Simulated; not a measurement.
# C2H2Cl2+ (doublet): energies up the ladder, part 2 of 2

Aim: energies up the ladder, for C2H2Cl2+ (doublet), with the cost of each level. Charge +1. Spin multiplicity 2.

Gaussian bases. Earlier steps stand in the parts before.

**7. Single point, B3LYP-D4/def2-TZVPP**

input.yaml

```yaml
crystal:
  periodic: [false, false, false]
  atoms:
    - { symbol: Cl, position_ang: [1.6256627, 0.29880896, -0.00413587] }
    - { symbol: C, position_ang: [0.65574522, -1.01794186, -0.01390584] }
    - { symbol: C, position_ang: [-0.73922364, -0.95911689, -0.00698593] }
    - { symbol: Cl, position_ang: [-1.59469804, 0.43460999, 0.01188971] }
    - { symbol: H, position_ang: [1.14098387, -1.98980625, -0.02652964] }
    - { symbol: H, position_ang: [-1.3046601, -1.88667395, -0.01443244] }
magnetization:
  spin_polarized: true
  initial_magnetization: 1
total_charge: 1
basis:
  gaussian: { orbitals: def2-TZVPP }
hamiltonian:
  xc: { name: B3LYP }
  dispersion: d4
```

The run is started by

```bash
$ dft run input.yaml --threads 4 --pin off --max-ram 10240MiB --backend cpu --events-out ev --progress --plain --runs-dir out
```

What it wrote:

```text
Warning: RAYON_NUM_THREADS=4 ignored (pool sized by the plan → 4); use --threads N
Engine: dft, x86_64-unknown-linux-gnu
Functional definition: B3LYP
  parameter a0 = 0.2
  parameter ax = 0.72
  parameter ac = 0.81
  exchange = (1 - a0 - ax)*slater_x + ax*b88_x + a0*exact_x
  correlation = (1 - ac)*vwn_rpa_c + ac*lyp_c
1104 factors; their error is unknown
mean field evaluation 1: about -27133.4881 eV, gradient 4.8e1 eV
mean field evaluation 2: about -27115.1512 eV, gradient 7.5e1 eV
mean field evaluation 4: about -27144.1556 eV, gradient 2.8e0 eV
mean field evaluation 8: about -27144.2300 eV, gradient 2.8e-1 eV
mean field evaluation 16: about -27144.2302 eV, gradient 1.7e-4 eV
mean field -27144.23019931 eV, -997.5320608046 hartree, gradient 7.8e-6 eV, S^2 0.752716; 0 other end points of the search recorded, 0 dependent functions left out
reference -27144.23042668 eV, -997.5320691604 hartree; 24, 23 occupied and 150, 151 virtual orbitals, 1104 factors
Total energy: -27144.43547256 eV, -997.5396044574 hartree
```

It took 5 s on 4 threads of Intel Xeon at 2.50GHz (Skylake/Cascade Lake), shared host; peak memory 0.48 GiB.

**8. Single point, wB97M-V/def2-TZVPP**

Changes to input.yaml since step 7:

```diff
@@ -16,3 +16,2 @@
 hamiltonian:
-  xc: { name: B3LYP }
-  dispersion: d4
+  xc: { name: wB97M-V }
```

The run is started by

```bash
$ dft run input.yaml --threads 4 --pin off --max-ram 10240MiB --backend cpu --events-out ev --progress --plain --runs-dir out
```

What it wrote, shortened:

```text
Warning: RAYON_NUM_THREADS=4 ignored (pool sized by the plan → 4); use --threads N
[...]
Functional definition: wB97M-V
[...]
  gx(w, u) = 1 - cx + cx01*u + cx10*w
  gss(w, u) = css00 + css04*u^4 + css10*w + css20*w^2 + css43*w^4*u^3
  gos(w, u) = cos00 + cos10*w + (cos20 + cos21*u)*w^2 + (cos60 + cos61*u)*w^6
[...]
      + integral(e_c_pw_mod_opposite_spin*gos(b97_w_opposite, b97_u_opposite)) + vv10(b, c)
1098 factors; their error is unknown
200 factors; integrals over basis functions are off by at most 3.1e-5 eV
[...]
mean field -27141.22882073 eV, -997.4217621763 hartree, gradient 6.4e-5 eV, S^2 0.754759; 0 other end points of the search recorded, 0 dependent functions left out
reference -27141.22885756 eV, -997.4217635296 hartree; 24, 23 occupied and 150, 151 virtual orbitals, 1098 factors
Total energy: -27141.22885756 eV, -997.4217635296 hartree
```

Run time: 12 s. Hardware: 4 threads of Intel Xeon at 2.50GHz (Skylake/Cascade Lake), shared host; peak memory 0.67 GiB.

**9. Single point, B2PLYP/def2-TZVPP**

Changes to input.yaml since step 8:

```diff
@@ -16,2 +16,2 @@
 hamiltonian:
-  xc: { name: wB97M-V }
+  xc: { name: B2PLYP }
```

The run is started by

```bash
$ dft run input.yaml --threads 4 --pin off --max-ram 10240MiB --backend cpu --events-out ev --progress --plain --runs-dir out
```

What it wrote, shortened:

```text
Warning: RAYON_NUM_THREADS=4 ignored (pool sized by the plan → 4); use --threads N
[...]
Functional definition: B2PLYP
[...]
1046 factors; integrals over basis functions are off by at most 8.3e-4 eV
[...]
mean field -27128.38764329 eV, -996.9498576092 hartree, gradient 8.5e-6 eV, S^2 0.756996; 0 other end points of the search recorded, 0 dependent functions left out
12 core orbitals not correlated: weight in the atoms' cores, before any rotation towards them, 1.000 or more for the frozen orbitals, at most 0.000 for the correlated occupied ones
reference -27128.38778839 eV, -996.9498629417 hartree; 12, 11 occupied and 150, 151 virtual orbitals, 1046 factors
second order -22.26556648 eV of doubles, -0.00000000 eV of singles
Total energy: -27134.39949134 eV, -997.1707889502 hartree
```

It took 7.5 s on 4 threads of Intel Xeon at 2.50GHz (Skylake/Cascade Lake), shared host; peak memory 0.46 GiB.

**10. Single point, LDA/def2-TZVPP**

Changes to input.yaml since step 9:

```diff
@@ -16,2 +16,2 @@
 hamiltonian:
-  xc: { name: B2PLYP }
+  xc: lda
```

The run is started by

```bash
$ dft run input.yaml --threads 4 --pin off --max-ram 10240MiB --backend cpu --events-out ev --progress --plain --runs-dir out
```

What it wrote:

```text
Warning: RAYON_NUM_THREADS=4 ignored (pool sized by the plan → 4); use --threads N
[... 1 set-up line as earlier in the session ...]
Functional definition: SPW92
  exchange = slater_x
  correlation = pw_c
1066 factors; their error is unknown
mean field evaluation 1: about -27023.1951 eV, gradient 6.6e1 eV
mean field evaluation 2: about -26964.3328 eV, gradient 1.2e2 eV
mean field evaluation 4: about -27042.9500 eV, gradient 5.6e0 eV
mean field evaluation 8: about -27043.0339 eV, gradient 2.7e-1 eV
mean field evaluation 16: about -27043.0341 eV, gradient 9.0e-5 eV
mean field evaluation 32: about -27041.1299 eV, gradient 1.6e-5 eV
mean field -27043.03414849 eV, -993.8131745301 hartree, gradient 9.3e-6 eV, S^2 0.750719; 4 other end points of the search recorded, 0 dependent functions left out
reference -27043.03417845 eV, -993.8131756312 hartree; 24, 23 occupied and 150, 151 virtual orbitals, 1066 factors
Total energy: -27043.03417845 eV, -993.8131756312 hartree
```

Wall time 6.4 s (4 threads of Intel Xeon at 2.50GHz (Skylake/Cascade Lake), shared host); peak memory 0.38 GiB.

**11. Single point, PBE0-D4/def2-SVP**

Changes to input.yaml since step 10:

```diff
@@ -14,4 +14,5 @@
 basis:
-  gaussian: { orbitals: def2-TZVPP }
+  gaussian: { orbitals: def2-SVP }
 hamiltonian:
-  xc: lda
+  xc: pbe0
+  dispersion: d4
```

The run is started by

```bash
$ dft run input.yaml --threads 4 --pin off --max-ram 10240MiB --backend cpu --events-out ev --progress --plain --runs-dir out
```

What it wrote:

```text
Warning: RAYON_NUM_THREADS=4 ignored (pool sized by the plan → 4); use --threads N
[... 2 set-up lines as earlier in the session ...]
  parameter a = 0.25
[... 2 set-up lines as earlier in the session ...]
  exchange = (1 - a)*pbe_x(kappa = kappa, mu = beta*pi^2/3) + a*exact_x
[... 1 set-up line as earlier in the session ...]
718 factors; integrals over basis functions are off by at most 1.8e-3 eV
mean field evaluation 1: about -27115.9100 eV, gradient 3.3e1 eV
mean field evaluation 2: about -27109.2060 eV, gradient 4.7e1 eV
mean field evaluation 4: about -27121.3483 eV, gradient 1.2e0 eV
mean field evaluation 8: about -27121.5619 eV, gradient 7.6e-2 eV
mean field evaluation 16: about -27121.5620 eV, gradient 2.6e-5 eV
mean field -27121.56196283 eV, -996.6990184792 hartree, gradient 2.1e-5 eV, S^2 0.752108; 0 other end points of the search recorded, 0 dependent functions left out
reference -27121.56198016 eV, -996.6990191159 hartree; 24, 23 occupied and 50, 51 virtual orbitals, 718 factors
Total energy: -27121.66654827 eV, -996.7028619232 hartree
```

Wall time 2.1 s (4 threads of Intel Xeon at 2.50GHz (Skylake/Cascade Lake), shared host); peak memory 0.19 GiB.

**12. Single point, PBE-D4/def2-SVP**

Changes to input.yaml since step 11:

```diff
@@ -16,3 +16,3 @@
 hamiltonian:
-  xc: pbe0
+  xc: pbe
   dispersion: d4
```

The run is started by

```bash
$ dft run input.yaml --threads 4 --pin off --max-ram 10240MiB --backend cpu --events-out ev --progress --plain --runs-dir out
```

What it wrote, shortened:

```text
Warning: RAYON_NUM_THREADS=4 ignored (pool sized by the plan → 4); use --threads N
[... 6 set-up lines as earlier in the session ...]
822 factors; their error is unknown
mean field evaluation 1: about -27106.3183 eV, gradient 5.1e1 eV
mean field evaluation 2: about -27075.5506 eV, gradient 8.6e1 eV
mean field evaluation 4: about -27119.5404 eV, gradient 2.9e0 eV
mean field evaluation 8: about -27119.5901 eV, gradient 2.9e-2 eV
mean field evaluation 16: about -27119.5431 eV, gradient 5.5e-5 eV
mean field evaluation 32: about -27117.5659 eV, gradient 1.3e-4 eV
mean field -27119.54306494 eV, -996.6248253499 hartree, gradient 3.7e-5 eV, S^2 0.750931; 4 other end points of the search recorded, 0 dependent functions left out
reference -27119.54308857 eV, -996.6248262183 hartree; 24, 23 occupied and 50, 51 virtual orbitals, 822 factors
Total energy: -27119.66801839 eV, -996.6294173046 hartree
```

Wall time 3.9 s (4 threads of Intel Xeon at 2.50GHz (Skylake/Cascade Lake), shared host); peak memory 0.16 GiB.

**13. Single point, CCSD(T)/def2-TZVPP**

Changes to input.yaml since step 12:

```diff
@@ -14,5 +14,6 @@
 basis:
-  gaussian: { orbitals: def2-SVP }
-hamiltonian:
-  xc: pbe
-  dispersion: d4
+  gaussian: { orbitals: def2-TZVPP }
+correlation:
+  method: ccsd_t
+scf:
+  omitted_lower_state_checks: [cluster_reference]
```

The run is started by

```bash
$ dft run input.yaml --threads 4 --pin off --max-ram 10240MiB --backend cpu --events-out ev --progress --plain --runs-dir out
```

What it wrote, shortened:

```text
Warning: RAYON_NUM_THREADS=4 ignored (pool sized by the plan → 4); use --threads N
[...]
Functional definition: HF
[...]
1046 factors; integrals over basis functions are off by at most 8.3e-4 eV
[...]
mean field -27091.81365776 eV, -995.6057884317 hartree, gradient 1.4e-6 eV, S^2 0.762593; 0 other end points of the search recorded, 0 dependent functions left out
12 core orbitals not correlated: weight in the atoms' cores, before any rotation towards them, 1.000 or more for the frozen orbitals, at most 0.000 for the correlated occupied ones
reference -27091.81365776 eV, -995.6057884317 hartree; 12, 11 occupied and 150, 151 virtual orbitals, 1046 factors
second order -17.97827473 eV of doubles, -0.00000000 eV of singles
cycle   1  -18.59717047 eV  change   -6.2e-1 eV  update   1.1e-1
[...]
cycle  12  -19.21813675 eV  change   -1.1e-5 eV  update   4.7e-6
perturbative correction -0.93554696 eV, -0.0343807165 hartree
Total energy: -27111.96734146 eV, -996.3464226472 hartree
Checks for a lower state left out: cluster_reference
```

It took 53 s on 4 threads of Intel Xeon at 2.50GHz (Skylake/Cascade Lake), shared host; peak memory 2.3 GiB.

**14. Single point, MP2/def2-QZVPP**

Changes to input.yaml since step 13:

```diff
@@ -14,5 +14,5 @@
 basis:
-  gaussian: { orbitals: def2-TZVPP }
+  gaussian: { orbitals: def2-QZVPP.json }
 correlation:
-  method: ccsd_t
+  method: mp2
 scf:
```

The run is started by

```bash
$ dft run input.yaml --threads 4 --pin off --max-ram 10240MiB --backend cpu --events-out ev --progress --plain --runs-dir out
```

What it wrote, shortened:

```text
Warning: RAYON_NUM_THREADS=4 ignored (pool sized by the plan → 4); use --threads N
[...]
[... 1 set-up line as earlier in the session ...]
[...]
1881 factors; integrals over basis functions are off by at most 7.7e-4 eV
[...]
mean field -27092.60306713 eV, -995.6347986910 hartree, gradient 2.2e-6 eV, S^2 0.763127; 0 other end points of the search recorded, 0 dependent functions left out
12 core orbitals not correlated: weight in the atoms' cores, before any rotation towards them, 1.000 or more for the frozen orbitals, at most 0.000 for the correlated occupied ones
reference -27092.60306713 eV, -995.6347986910 hartree; 12, 11 occupied and 290, 291 virtual orbitals, 1881 factors
second order -19.49994156 eV of doubles, -0.00000000 eV of singles
Total energy: -27112.10300869 eV, -996.3514083259 hartree
Checks for a lower state left out: cluster_reference
```

It took 25 s on 4 threads of Intel Xeon at 2.50GHz (Skylake/Cascade Lake), shared host; peak memory 1.2 GiB.

**15. Extrapolation to the basis-set limit**

CCSD(T)/CBS estimate, frozen core: MP2 correlation extrapolated, CCSD(T) less MP2 from the smaller set, from def2-TZVPP and def2-QZVPP: mean field -27092.7118 eV, total -27115.5143 eV. The exponents are 7.88 (mean field) and 2.97 (correlation).

**16. The levels compared**

```csv
level,Cl1–C2 (Å),C2–C3 (Å),C3–Cl4 (Å),rotational constants (MHz),highest frequency (cm⁻¹),CPU time
PBE0-D4/def2-TZVPP,1.6354,1.3962,1.6354,"12489, 2573.6, 2133.9",3201,3.1 min
```

Constants are for the commonest isotopes at the equilibrium geometry; times are CPU times of the relaxations.

**17. Total energies**

```csv
level,energy (eV),CPU time
PBE-D4/def2-TZVPP,-27130.7990,29 s
r2SCAN-D4/def2-TZVPP,-27140.6036,21 s
B3LYP-D4/def2-TZVPP,-27144.4355,17 s
wB97M-V/def2-TZVPP,-27141.2289,44 s
B2PLYP/def2-TZVPP,-27134.3995,24 s
LDA/def2-TZVPP,-27043.0342,18 s
PBE0-D4/def2-SVP,-27121.6665,6.6 s
PBE-D4/def2-SVP,-27119.6680,12 s
CCSD(T)/def2-TZVPP,-27111.9673,3.3 min
MP2/def2-QZVPP,-27112.1030,88 s
CCSD(T)/CBS,-27115.5143,-
```

**18. What came out**

This closing draws on all 2 parts.

| quantity | value |
| --- | --- |
| Cl1–C2 at PBE0-D4/def2-TZVPP | 1.635 Å |
| C2–C3 at PBE0-D4/def2-TZVPP | 1.396 Å |
| C3–Cl4 at PBE0-D4/def2-TZVPP | 1.635 Å |
| frequencies at PBE0-D4/def2-TZVPP | 179 to 3201 cm⁻¹ |
| energy at CCSD(T)/CBS | -27115.514 eV |

What this shows: No mode is imaginary, so the geometry is a minimum. These totals serve in differences with atoms or fragments at the same level; alone they don't rank the methods.
